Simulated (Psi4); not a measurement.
# C2Cl4 (tetrachloroethylene): wB97M-V/def2-SVP

Aim: the energy change on altering one bond length of C2Cl4 (tetrachloroethylene) at wB97M-V/def2-SVP, from 2 runs. 

The results are computed with Psi4 1.11.

4 further runs of the same task are left out: 4 set aside as unsound or not needed. Runs told in other sessions of the task aren't counted.

## (1) The molecule

C2Cl4: 6 atoms, total charge 0, spin state singlet. SMILES: `ClC(Cl)=C(Cl)Cl`. Geometry: relaxed at PBE0-D4/def2-TZVP.

Bond lengths: Cl1–C2 1.703 Å, C2–Cl3 1.703 Å, C2–C4 1.339 Å, C4–Cl5 1.703 Å, C4–Cl6 1.703 Å. Angles: Cl1–C2–Cl3 115.6°, Cl1–C2–C4 122.2°, Cl3–C2–C4 122.2°, C2–C4–Cl5 122.2°, C2–C4–Cl6 122.2°, Cl5–C4–Cl6 115.6°.

## (2) The energy at wB97M-V/def2-SVP

The input, calc.py:

```python
import psi4

psi4.set_memory('2200 MB')
psi4.set_num_threads(1)
psi4.core.set_output_file('run.log', False)

mol = psi4.geometry("""
Cl    -0.708730    -2.015220     0.027250
C     -0.587310    -0.316610     0.054960
Cl    -2.058230     0.523580     0.231720
C      0.587310     0.316610    -0.054970
Cl     2.058230    -0.523580    -0.231720
Cl     0.708730     2.015210    -0.027250
symmetry c1
no_reorient
no_com
""")

psi4.set_options({
    'basis': 'def2-SVP',
    'reference': 'rks',
    'puream': True,
    'e_convergence': 1e-09,
    'd_convergence': 1e-08,
    'scf_type': 'pk',
    'dft_radial_points': 99,
    'dft_spherical_points': 590,
})

E, wfn = psi4.energy("wb97m-v", molecule=mol, return_wfn=True)
print(f'wb97m-v energy: {E:.10f} Eh')
```

Command:

```console
python calc.py
```

run.log:

```text
[...]
  Running in c1 symmetry.
[...]
  Nuclear repulsion =  496.558398619318496
[...]
  Multiplicity = 1
[...]
  Nalpha       = 40
  Nbeta        = 40
[...]
    Number of basis functions: 100
[...]
   @RKS iter   1: -1916.20442405890958    2.57477e-01   2.28694e-03 ADIIS/DIIS
[...]
   @RKS iter  10: -1916.23248898374186   -7.04858e-12   4.83282e-09 DIIS
[...]
    Orbital Energies [Eh]
    ---------------------
    Doubly Occupied:
       1A   -101.872966     2A   -101.872953     3A   -101.872926
       4A   -101.872872     5A    -10.485032     6A    -10.484287
       7A     -9.674524     8A     -9.674508     9A     -9.674497
      10A     -9.674476    11A     -7.386972    12A     -7.386963
      13A     -7.386958    14A     -7.386938    15A     -7.376820
      16A     -7.376819    17A     -7.376811    18A     -7.376809
      19A     -7.376561    20A     -7.376548    21A     -7.376532
      22A     -7.376522    23A     -1.088966    24A     -1.032980
      25A     -0.989294    26A     -0.962166    27A     -0.844781
      28A     -0.670228    29A     -0.619052    30A     -0.614137
      31A     -0.566366    32A     -0.534230    33A     -0.486347
      34A     -0.460627    35A     -0.450335    36A     -0.447182
[...]
  @RKS Final Energy: -1916.23248898374186
   => Energetics <=
    Nuclear Repulsion Energy =            496.5583986193184955
    One-Electron Energy =               -3631.8948686265939614
    Two-Electron Energy =                1313.8929979944821298
    DFT Exchange-Correlation Energy =     -95.1123151241906157
    Empirical Dispersion Energy =           0.0000000000000000
    VV10 Nonlocal Energy =                  0.3232981532419164
    Total Energy =                      -1916.2324889837418596
[...]
 Multipole Moments:
 ------------------------------------------------------------------------------------
     Multipole            Electronic (a.u.)      Nuclear  (a.u.)        Total (a.u.)
 ------------------------------------------------------------------------------------
 L = 1.  Multiply by 2.5417464519 to convert [e a0] to [Debye]
 Dipole X            :          0.0000041            0.0000000            0.0000041
 Dipole Y            :          0.0003334           -0.0003213            0.0000121
 Dipole Z            :          0.0001141           -0.0001134            0.0000007
 Magnitude           :                                                    0.0000129
[...]
```

Standard output:

```text
wb97m-v energy: -1916.2324889837 Eh
```

Run time: 37 s. Hardware: 1 thread of AMD EPYC 9R45 (Zen 5), shared host; peak memory 1.1 GiB.

## (3) The distorted shape

The input, job.json:

```json
{
 "schema_name": "qcschema_input",
 "schema_version": 1,
 "molecule": {
  "schema_name": "qcschema_molecule",
  "schema_version": 2,
  "symbols": ["Cl", "C", "Cl", "C", "Cl", "Cl"],
  "geometry": [-1.61465003, -7.66015413, -0.01134214, -1.10985505, -0.59830619, 0.10385935, -3.889491, 0.9894228, 0.43788734, 1.10985505, 0.59830619, -0.10387825, 3.889491, -0.9894228, -0.43788734, 1.3393056, 3.80819498, -0.05149504],
  "molecular_charge": 0,
  "molecular_multiplicity": 1,
  "fix_symmetry": "c1"
 },
 "driver": "energy",
 "model": {
  "method": "wb97m-v",
  "basis": "def2-SVP"
 },
 "keywords": {
  "puream": true,
  "e_convergence": 1e-09,
  "d_convergence": 1e-08,
  "scf_type": "pk",
  "dft_radial_points": 99,
  "dft_spherical_points": 590
 }
}
```

Command:

```console
psi4 --qcschema job.json -n 1 --memory 2200MB
```

stdout:

```text
[...]
  Running in c1 symmetry.
[...]
  Nuclear repulsion =  423.493282896498215
[...]
  Multiplicity = 1
[...]
  Nalpha       = 40
  Nbeta        = 40
[...]
    Number of basis functions: 100
[...]
   @RKS iter   1: -1915.82216534637200   -5.06054e-02   4.19119e-03 DIIS/ADIIS
[...]
   @RKS iter  18: -1916.01915919236035   -2.13731e-11   9.31566e-09 DIIS
[...]
    Orbital Energies [Eh]
    ---------------------
    Doubly Occupied:
       1A   -101.934570     2A   -101.903811     3A   -101.891919
       4A   -101.806893     5A    -10.523044     6A    -10.521857
       7A     -9.733739     8A     -9.705336     9A     -9.693445
      10A     -9.602995    11A     -7.445972    12A     -7.437254
      13A     -7.435215    14A     -7.418027    15A     -7.407499
      16A     -7.407239    17A     -7.406140    18A     -7.395604
      19A     -7.395333    20A     -7.316843    21A     -7.305239
      22A     -7.305220    23A     -1.103148    24A     -1.051012
      25A     -0.998927    26A     -0.881423    27A     -0.856159
      28A     -0.689108    29A     -0.635251    30A     -0.610016
      31A     -0.577675    32A     -0.512479    33A     -0.506683
      34A     -0.475712    35A     -0.461904    36A     -0.439151
[...]
  @RKS Final Energy: -1916.01915919236035
   => Energetics <=
    Nuclear Repulsion Energy =            423.4932828964982150
    One-Electron Energy =               -3485.1250080191784946
    Two-Electron Energy =                1240.2341346036766936
    DFT Exchange-Correlation Energy =     -94.9497298510357410
    Empirical Dispersion Energy =           0.0000000000000000
    VV10 Nonlocal Energy =                  0.3281611776788423
    Total Energy =                      -1916.0191591923603482
[...]
 Multipole Moments:
 ------------------------------------------------------------------------------------
     Multipole            Electronic (a.u.)      Nuclear  (a.u.)        Total (a.u.)
 ------------------------------------------------------------------------------------
 L = 1.  Multiply by 2.5417464519 to convert [e a0] to [Debye]
 Dipole X            :          0.0449764            0.0195345            0.0645109
 Dipole Y            :          1.6542150            0.2732794            1.9274944
 Dipole Z            :          0.0348005            0.0044553            0.0392559
 Magnitude           :                                                    1.9289731
[...]
```

The result, in JSON:

```text
{
 "driver": "energy",
 "model": {
  "method": "wb97m-v",
  "basis": "def2-SVP"
 },
 "success": true,
 "return_result": -1916.0191591923603,
 "properties": {
  "calcinfo_nbasis": 100,
  "calcinfo_nmo": 100,
  "calcinfo_nalpha": 40,
  "calcinfo_nbeta": 40,
  "calcinfo_natom": 6,
  "nuclear_repulsion_energy": 423.4932828964982,
  "return_energy": -1916.0191591923603,
  "scf_one_electron_energy": -3485.1250080191785,
  "scf_two_electron_energy": 1240.2341346036767,
  "scf_vv10_energy": 0.3281611776788423,
  "scf_xc_energy": -94.94972985103574,
  "scf_dipole_moment": [0.0645108701111925, 1.9274943904556419, 0.03925585098279309],
  "scf_total_energy": -1916.0191591923603,
  "scf_iterations": 18
 }
}
```

Run time: 60 s. Hardware: 1 thread of AMD EPYC 9R45 (Zen 5), shared host; peak memory 1.2 GiB.

## (4) Summary of results

At wB97M-V/def2-SVP:

| quantity | value |
| --- | --- |
| first shape: total energy | -1916.23249 Eh |
| first shape: dipole moment | 0.00 D |
| first shape: HOMO energy | -9.17 eV |
| first shape: LUMO energy | 1.44 eV |
| first shape: HOMO–LUMO gap | 10.61 eV |
| distorted shape: total energy | -1916.01916 Eh |
| distorted shape: dipole moment | 4.90 D |
| distorted shape: HOMO energy | -9.39 eV |
| distorted shape: LUMO energy | -4.74 eV |
| distorted shape: HOMO–LUMO gap | 4.65 eV |
| energy change with the Cl1–C2 bond stretched from 1.703 to 3.747 Å | 5.805 eV |

**Reading.** With the Cl1–C2 bond stretched from 1.703 to 3.747 Å the energy rises by 5.80 eV (560 kJ/mol). The first shape isn't relaxed at this level, so the change isn't measured from a minimum. A restricted reference can't describe the breaking bond well at this length.
